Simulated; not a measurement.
in.yaml

```yaml
crystal:
  periodic: [false, false, false]
  atoms:
    - {symbol: B, position_ang: [0.000000, 0.000000, 1.776800]}
    - {symbol: Si, position_ang: [0.000000, 0.000000, -0.085500]}
    - {symbol: N, position_ang: [0.000000, 0.000000, -1.691300]}
basis:
  gaussian: {orbitals: cc-pVDZ}
hamiltonian: {pseudopotentials: {relativity: none}}
correlation: {method: sc_nevpt2, electrons: outside_noble_gas, active_space: {window: {electrons: 4, orbitals: 2}}}
scf: {lower_state_search: off}
```

```sh
$ dft run in.yaml --threads 1 --pin off --events-out ev --progress --plain --max-ram 2393MiB
```

Output:

```
these checks for a lower state are left out or cut short: stability, starts, cluster_reference, orbital_swaps, neighbouring_geometries, increment
454 factors; integrals over basis functions are off by at most 1.1e-3 eV
mean field evaluation 1: about -9997.2992 eV, gradient 5.5e1 eV
mean field evaluation 2: about -9997.3026 eV, gradient 5.5e1 eV
mean field evaluation 4: about -10006.7033 eV, gradient 8.6e0 eV
mean field evaluation 8: about -10007.2151 eV, gradient 2.4e-1 eV
mean field -10007.21540352 eV, -367.7583829453 hartree, gradient 2.9e-6 eV, S^2 0.000000; 0 other end points of the search recorded, 0 dependent functions left out
reference -10007.21540352 eV, -367.7583829453 hartree; 13, 13 occupied and 33, 33 virtual orbitals, 454 factors
state -10007.21540352 eV, -367.7583829453 hartree
state -10007.21540352 eV, -367.7583829453 hartree; corrected -10016.30035150 eV, -368.0922486253 hartree
WARN: 2 active orbitals are nearly empty or full. The corrections depend on them more than the energy does, and are more stable in an active space without them
Total energy: -10016.30035150 eV, -368.0922486253 hartree
Checks for a lower state left out: stability, starts, cluster_reference, orbital_swaps, neighbouring_geometries, increment
```

Ran on 1 thread of Arm Neoverse V2, shared host: 0.36 s wall, 0.16 GiB peak host memory.
